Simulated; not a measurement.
Bulk modulus (GPa) of solids drawn from the class of halides, at two levels: PBE (PAW), and Hartree–Fock (plane waves, PAW).

| solid | PBE | Hartree–Fock | shift (%) |
|---|---|---|---|
| rock-salt AgCl | 41.9 | 25.0 | -40 |
| fluorite CdF2 | 93.5 | 101 | +8.0 |
| CsCl-type TlCl | 22.1 | 14.5 | -34 |
| fluorite SrCl2 | 33.6 | 31.4 | -6.5 |
| cubic perovskite KZnF3 | 69.9 | 77.1 | +10.3 |
| CsCl-type TlBr | 19.7 | 12.3 | -38 |
| rock-salt AgBr | 38.7 | 21.1 | -45 |

The shifts run from -45 % to +10.3 %, with a median of -34 %.

Over all 7 rows Hartree–Fock is the larger in 2.

The program's runs of these crystals have no spin polarisation.

Spin–orbit coupling is left out, also for the solids with elements from indium on (CsCl-type TlCl, CsCl-type TlBr); its size isn't shown.

Each level is taken at its own relaxed cell. Caveats: the cell's volume is over a tenth larger than the published one, as Hartree–Fock leaves out electron correlation and with it dispersion (Hartree–Fock: rock-salt AgCl, CsCl-type TlCl, fluorite SrCl2, CsCl-type TlBr, rock-salt AgBr). The program's density-functional and Hartree–Fock values are scalar-relativistic unless marked +SOC, with PAW data made under PBE.
